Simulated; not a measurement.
Width of the whole s-p valence band of zinc-blende AlSb at several levels of theory

No measured width is used here.

Q: Put these levels in order of the width of the whole s-p valence band that they give for zinc-blende AlSb, smallest first: Hartree–Fock (unnamed code measured cell), LDA (measured cell), rVV10 (its own larger relaxed cell).

A: rVV10 (10.45 eV), LDA (10.78 eV), Hartree–Fock (15.20 eV)

Hartree–Fock and LDA are at the measured cell (28.87 Å³/atom), rVV10 at its own relaxed cell (30.49 Å³/atom). A larger cell narrows the valence band, so the small gap between rVV10 and LDA may come from the cells and doesn't rank the two functionals at equal volume.

Widths are read from band energies on the run's k points.  Values are at the measured cell; rVV10 at the level's own equilibrium cell. Cutoffs and k meshes differ between the levels. The program's density-functional and Hartree–Fock values are scalar-relativistic unless marked +SOC, with PAW data made under PBE.
